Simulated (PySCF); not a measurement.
Gas-phase reaction: 2 C6H6 + 6 H2 = 3 C4H8 (1-butene)

Energies from PySCF (xtb for GFN2), thermal terms from the rigid-rotor harmonic-oscillator model, ideal gas at 1 bar. Table values come from the NASA 1993 polynomials. S°(298 K) at PBE0/def2-TZVP differs from the NASA 1993 table for C4H8 (1-butene) (-15 J/mol/K); whether the harmonic model or the table's entry is off was not settled. † marks an energy on the PBE0/def2-TZVP geometry and frequencies; other levels use their own. MP2 and CCSD(T) freeze the core. 6-31G* has spherical d functions here. All species are closed-shell singlets. MP2 isn't extrapolated to the basis-set limit; its ΔH°(298 K) is -142.5 kJ in def2-SVP and -113.0 kJ in def2-TZVPP. CCSD(T) isn't extrapolated to the basis-set limit. The harmonic model lacks anharmonicity and excited electronic states, which grow with temperature; levels with a mode under 35 cm⁻¹ are left out. Internal rotation in C4H8 (1-butene) is treated as a harmonic vibration of one conformer, which makes the entropy rough.

```tsv
level	ΔH°(298 K), kJ	minus table	ΔG°(1400 K), kJ
table	-167.4	-	452.0
CCSD(T)/def2-SVP†	-195.3	-27.9	479.8
GFN2-xTB	-256.6	-89.2	424.3
HF/6-31G*	-234.0	-66.6	444.7
HF/def2-TZVP†	-204.1	-36.7	470.9
M06-2X/def2-TZVP†	-159.6	7.8	515.5
MP2/def2-TZVPP†	-113.0	54.4	562.0
PBE0/def2-SVP†	-211.4	-44.0	463.6
ωB97M-V/def2-TZVP†	-176.0	-8.6	499.0
ωB97X-V/def2-TZVP†	-200.1	-32.7	474.9
```
